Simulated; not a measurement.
Born–Oppenheimer molecular dynamics of C3H6FN (11 atoms, charge 0, multiplicity 1). It starts at the highest image of a converged band. Of that band: The profile has 2 maxima (images 2, 6) with wells between them (image 3): this band takes more than one step, which may be the mechanism or a detour left from its start path. Neighbouring images differ by up to 2.1 eV, so the band resolves the path poorly. A vibrational analysis at the climbing image gives one clearly imaginary mode, 1976i cm⁻¹: a first-order saddle point.

Level of theory: RKS PBE0-D4/def2-SVP.

- ensemble: NVE (velocity Verlet)
- time step: 0.5 fs
- steps asked: 200
- starting velocities drawn for: 300 K
- seed: 5749

First frame:

```xyz
11
Properties=species:S:1:pos:R:3
C -0.861 -1.409 -0.846
C -0.543 -0.603 0.282
N -0.016 0.515 -0.168
C 0.888 1.325 0.577
F 0.600 2.643 0.402
H 0.035 -1.809 -1.341
H -0.380 -0.050 -1.301
H -1.698 -2.115 -0.832
H -0.705 -0.785 1.357
H 1.925 1.151 0.235
H 0.822 1.080 1.655
```

Question: How far do the bonds stretch over the last three quarters of this one trajectory? (Pairs bonded in most of those frames.)

Answer: 
```csv
bond,mean (Å),spread (Å),shortest,longest
C1–C2,1.511,0.082,1.36,1.64
C1–H6,1.109,0.035,1.04,1.18
C1–H7,1.165,0.131,0.94,1.36
C1–H8,1.116,0.036,1.05,1.18
C2–N3,1.273,0.019,1.23,1.31
C2–H9,1.124,0.025,1.07,1.17
N3–C4,1.450,0.053,1.35,1.54
C4–F5,1.364,0.019,1.33,1.40
C4–H10,1.112,0.008,1.10,1.13
C4–H11,1.110,0.010,1.09,1.14
```

Mean temperature of the second half: 1229 K. The conserved energy stayed within 1.2 meV per atom of its start (net change -0.54 meV per atom), so the integration is sound. The kinetic energy rose, since the run started high on the potential surface and went downhill. A run of 0.1 ps of so small a system gives no equilibrium averages. The orbitals stay closed-shell, which can raise the energy where a bond breaks towards radicals; this wasn't checked here.

The run took 5.6 min on 2 threads of Intel(R) Xeon(R) Platinum 8488C (Sapphire Rapids), with other jobs on the host, peak memory 0.23 GiB.
